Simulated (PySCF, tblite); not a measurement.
Species: cyclobutanecarbaldehyde, C₅H₈O.
Bonds: O1–C2 (double), C2–C3, C3–C4, C4–C5, C5–C6, C3–C6. Hydrogens: H7 on C2; H8 on C3; H9, H10 on C4; H11, H12 on C5; H13, H14 on C6.

Computed with GFN2-xTB (tblite), gas phase: Langevin dynamics at 300 K from the optimised GFN2-xTB geometry, time step 0.5 fs, friction 0.01 fs⁻¹, 2000 steps. Over the second half of the run the saved frames average 319 K.

Frame at 250 fs, instantaneous temperature 298 K:
```
atom  x, y, z in Å
O1     -2.917   -0.237    0.237
C2     -1.884    0.270    0.486
C3     -0.689   -0.242   -0.290
C4     -0.253   -1.643    0.247
C5      1.249   -1.199    0.139
C6      0.764    0.197   -0.208
H7     -1.751    0.991    1.299
H8     -0.908   -0.316   -1.339
H9     -0.558   -1.672    1.270
H10    -0.742   -2.459   -0.341
H11     1.717   -1.829   -0.623
H12     1.798   -1.293    1.060
H13     1.205    0.727   -1.032
H14     0.955    0.883    0.631
```

Frame at 425 fs, instantaneous temperature 200 K:
```
atom  x, y, z in Å
O1     -2.742   -0.176   -0.113
C2     -1.564    0.073   -0.050
C3     -0.442   -0.815   -0.525
C4     -0.279   -2.010    0.431
C5      1.054   -1.466    0.930
C6      0.992   -0.320   -0.077
H7     -1.182    1.049    0.205
H8     -0.571   -1.092   -1.565
H9     -1.077   -1.986    1.196
H10    -0.111   -3.051    0.081
H11     1.882   -2.073    0.601
H12     1.139   -1.117    1.976
H13     1.702   -0.413   -0.862
H14     1.014    0.758    0.238
```

Frame at 625 fs, instantaneous temperature 298 K:
```
atom  x, y, z in Å
O1     -2.629   -0.289   -0.392
C2     -1.560   -0.108    0.083
C3     -0.400   -0.934   -0.226
C4     -0.063   -1.675    1.129
C5      1.124   -0.773    1.282
C6      0.915   -0.177   -0.151
H7     -1.434    0.774    0.690
H8     -0.566   -1.613   -1.090
H9     -0.849   -1.502    1.910
H10     0.061   -2.785    0.940
H11     2.066   -1.214    1.393
H12     0.819   -0.020    2.005
H13     1.618   -0.571   -0.946
H14     1.071    0.931   -0.091
```

Frame at 800 fs, instantaneous temperature 432 K:
```
atom  x, y, z in Å
O1     -2.521   -0.659   -0.569
C2     -1.600   -0.441    0.214
C3     -0.263   -1.065   -0.015
C4      0.324   -1.618    1.338
C5      1.059   -0.282    1.475
C6      0.830    0.065    0.044
H7     -1.659    0.239    1.064
H8     -0.200   -1.844   -0.818
H9     -0.453   -1.729    2.063
H10     0.962   -2.508    1.307
H11     2.111   -0.340    1.776
H12     0.583    0.256    2.340
H13     1.594   -0.237   -0.563
H14     0.387    1.032   -0.214
```

Frame at 1000 fs, instantaneous temperature 235 K:
```
atom  x, y, z in Å
O1     -2.643   -0.455   -0.455
C2     -1.768   -0.359    0.352
C3     -0.345   -0.942    0.185
C4      0.295   -1.553    1.394
C5      1.539   -0.672    1.234
C6      0.736    0.146    0.188
H7     -1.876    0.209    1.330
H8     -0.353   -1.629   -0.656
H9     -0.326   -1.408    2.288
H10     0.456   -2.633    1.348
H11     2.368   -1.244    0.840
H12     1.988   -0.096    2.108
H13     1.263    0.426   -0.723
H14     0.385    1.075    0.640
```

Problem. What do single points at PBE0/pcSseg-1 (PySCF, gas phase) give on these frames?

Solution. 
```tsv
t (fs)	GFN2-xTB E above start (eV)	DFT E above lowest frame (eV)	HOMO (eV)	LUMO (eV)	dipole (D)
250	0.53	0.36	-7.23	-0.60	2.59
425	0.42	0.31	-7.37	-0.99	2.89
625	0.62	0.51	-7.03	-0.32	3.05
800	0.53	0.42	-7.22	-0.80	3.20
1000	0.22	0.00	-7.29	-0.70	2.84
```

Both levels order the frames alike by energy; measured from each level's lowest frame they differ by 0.11 eV at most. The HOMO–LUMO gap runs from 6.38 to 6.71 eV. These are instantaneous structures, not minima.

Problem. And the isotropic GIAO shieldings (ppm) from the same runs?

Solution. 
```csv
atom,250 fs,425 fs,625 fs,800 fs,1000 fs,mean,range
O1,-344.9,-396.7,-325.3,-396.0,-347.5,-362.1,71.4
C2,-15.5,-33.9,-13.4,-28.2,-19.9,-22.2,20.5
C3,145.4,142.0,138.1,136.2,140.5,140.4,9.2
C4,156.4,160.5,159.1,165.9,167.0,161.8,10.6
C5,169.9,167.8,166.1,167.2,163.7,166.9,6.2
C6,168.5,160.5,164.4,169.1,164.3,165.4,8.6
H7,21.6,21.3,21.7,21.2,21.6,21.5,0.5
H8,29.0,29.0,28.1,27.9,28.9,28.6,1.1
H9,30.0,29.2,29.0,30.2,29.2,29.5,1.2
H10,28.4,28.4,28.2,29.2,29.5,28.7,1.3
H11,29.4,29.2,29.8,29.5,29.5,29.5,0.6
H12,30.1,29.1,28.9,28.3,28.8,29.0,1.8
H13,30.0,29.6,28.6,30.6,29.5,29.7,2.0
H14,29.1,28.7,28.6,29.8,29.4,29.1,1.2
```

Wall times with 14 atoms in the input: PBE0/pcSseg-1 NMR shielding in PySCF (4 runs), 22 to 31 s each. They ran on one thread (processor not recorded). The times give a sense of scale.
